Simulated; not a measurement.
Input file:

```yaml
crystal:
  periodic: [false, false, false]
  atoms:
    - {symbol: Si, position_ang: [0.000000, 0.000000, 0.000000]}
    - {symbol: Al, position_ang: [0.000000, 0.000000, 4.547000]}
basis:
  gaussian: {orbitals: cc-pVDZ}
magnetization: {spin_polarized: false, initial_magnetization: 1}
correlation: {method: fci, electrons: outside_noble_gas}
```

```sh
$ dft run in.yaml --threads 1 --pin off --events-out ev --progress --plain --max-ram 2393MiB
```

The program prints:

```
640 factors; integrals over basis functions are off by at most 1.1e-7 eV
mean field evaluation 1: about -14438.9676 eV, gradient 8.0e0 eV
mean field evaluation 2: about -14438.9748 eV, gradient 8.1e0 eV
mean field evaluation 4: about -14439.6889 eV, gradient 4.5e0 eV
mean field evaluation 8: about -14440.0734 eV, gradient 8.4e-1 eV
mean field evaluation 16: about -14440.0903 eV, gradient 2.4e-6 eV
mean field evaluation 32: about -14439.2840 eV, gradient 3.8e0 eV
mean field evaluation 64: about -14439.9128 eV, gradient 4.5e-2 eV
mean field evaluation 96: about -14440.0174 eV, gradient 9.3e-1 eV
mean field evaluation 128: about -14440.0084 eV, gradient 2.6e0 eV
mean field evaluation 160: about -14440.0374 eV, gradient 8.6e-2 eV
mean field evaluation 192: about -14439.7217 eV, gradient 7.6e-1 eV
mean field evaluation 224: about -14439.9888 eV, gradient 6.1e-1 eV
mean field evaluation 256: about -14440.0822 eV, gradient 4.9e-1 eV
mean field -14440.09033398 eV, -530.6635319290 hartree, gradient 2.4e-6 eV, S^2 0.750000; 15 other end points of the search recorded, 0 dependent functions left out
mean field evaluation 288: about -14441.7177 eV, gradient 3.3e-1 eV
mean field evaluation 320: about -14441.7342 eV, gradient 4.3e-4 eV
mean field evaluation 352: about -14441.6967 eV, gradient 2.2e-1 eV
determinant -14440.09033398 eV, -530.6635319290 hartree, with singles and doubles -14444.41114205 eV, -530.8223186967 hartree
determinant -14440.02694239 eV, -530.6612023311 hartree, with singles and doubles -14443.70784027 eV, -530.7964728331 hartree
determinant -14439.91279022 eV, -530.6570073160 hartree, with singles and doubles -14443.62544118 eV, -530.7934447224 hartree
determinant -14440.09033398 eV, -530.6635319290 hartree, with singles and doubles -14444.68062921 eV, -530.8322221674 hartree
unrestricted determinant -14441.81184365 eV, -530.7267962425 hartree, S^2 1.7793
10 core orbitals not correlated: weight in the atoms' cores, before any rotation towards them, 1.000 or more for the frozen orbitals, at most 0.000 for the correlated occupied ones
reference -14440.09033398 eV, -530.6635319290 hartree; 4, 3 occupied and 22, 23 virtual orbitals, 640 factors
state -14444.93028158 eV, -530.8413967226 hartree
Total energy: -14444.93028158 eV, -530.8413967226 hartree
```

Ran on 1 thread of Arm Neoverse V1, shared host: 6.3 min wall, 1.5 GiB peak host memory.
